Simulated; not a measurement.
# Band gap of zinc-blende HgS (metastable phase) at several levels of theory

No measured value is used here.

| level (code) | value (eV) | cell (Å³/atom) |
|---|---|---|
| LDA+SOC | 0.04 (indirect) | 24.91 |
| BLYP | 0.00 | 24.91 |
| PBE+SOC | 0.04 (indirect) | 24.91 |
| PBEsol+SOC | 0.04 (indirect) | 24.91 |
| RPBE | 0.00 | 24.91 |
| PBE-D3(BJ) | 0.00 | 25.86 |
| rVV10 | 0.00 | 27.17 |
| B3LYP (VWN-RPA form) | 0.60 | 24.91 |
| HSE06+SOC | 0.38 (direct) | 24.91 |
| PBE0 | 0.99 | 24.91 |
| Hartree–Fock | 6.24 | 27.85 |

Computed values are for a static lattice. Spin–orbit coupling is included only where a level's name says +SOC; with heavier elements it often lowers gaps, but not here at the semilocal levels. These place the Hg s level below the S p levels at Γ (inverted bands), so that the bands touch without spin–orbit coupling, which then opens the small gap of 0.04 eV. That gap is an inverted one, not a small ordinary gap. A gap of zero means that the bands touch or overlap; how far they overlap is not shown.  Hartree–Fock: the cell is over a tenth larger than the published one, in the same zinc-blende structure; Hartree–Fock lacks correlation, which tends to make cells too large. Values are at a published cell; PBE-D3(BJ) at the level's own relaxed cell; rVV10 at the level's own relaxed cell; Hartree–Fock at the level's own relaxed cell. Cutoffs and k meshes differ between the levels. The program's density-functional and Hartree–Fock values are scalar-relativistic unless marked +SOC, with PAW data made under PBE.

The program is a code for electronic structure.
